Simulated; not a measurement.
Born–Oppenheimer molecular dynamics of CH2F2 + H3N (9 atoms, charge 0, multiplicity 1). It goes on from the last frame of an earlier run, with new velocities.

All numbers below come from an electronic-structure code, RKS B3LYP/def2-SVP.

```
ensemble        : NVT, Nosé–Hoover chain
time step       : 2.5 fs
steps asked     : 40
set temperature : 500 K
thermostat      : time constant 100 fs, chain length 1
seed            : 536174
```

First frame:

```xyz
9
Properties=species:S:1:pos:R:3
N 0.091 -0.179 -2.129
H 0.821 -0.193 -2.939
H -0.230 -1.136 -1.812
H -0.749 0.224 -2.477
F 0.286 0.704 3.058
C 0.050 0.334 1.752
F -1.131 -0.358 1.694
H -0.095 1.177 1.045
H 0.829 -0.324 1.399
```

What does the run give?

All steps were run.

| Property | Result |
| --- | --- |
| steps done | 40 |
| time covered | 100 fs |
| mean temperature over the second half | 51 K |
| spread of the potential energy over the second half | 0.9 meV per atom |
| mean potential energy of the second half above the start | 837.8 meV per atom |

The conserved energy changed by up to 58000 meV per atom, so the integration failed: the time step of 2.5 fs is too long for the fastest motions that this run met, and the later frames carry no physical meaning.

What happens to the structure?

Parted: N1–H2 1.09 → 17.95 Å. It ends as CH2F2 + H + H2N. Pairs count as bonded within 1.25 times the sum of covalent radii (0.12 Å more for H–H). The details hang on the random start.

How do temperature and energy run in time?


```
time (fs)   T (K)  potential energy less start (eV)  conserved less start (meV/atom)
      0.0     500                             0.000                             0.00
      7.5     527                             0.362                            42.89
     15.0     680                             0.519                            75.75
     22.5     966                             0.985                           156.54
     30.0     455                             3.972                           439.16
     37.5  118146                            19.884                         14618.82
     45.0   22856                             8.010                         58269.82
     52.5     164                             7.551                         58261.80
     60.0       4                             7.542                         58261.50
     67.5       0                             7.538                         58261.42
     75.0       0                             7.537                         58261.41
     82.5       0                             7.536                         58261.41
     90.0       0                             7.535                         58261.41
     97.5       0                             7.535                         58261.41
```

The run took 50 s on 1 thread of AMD EPYC 7B13 (Zen 3), on a shared host, peak memory 0.14 GiB.
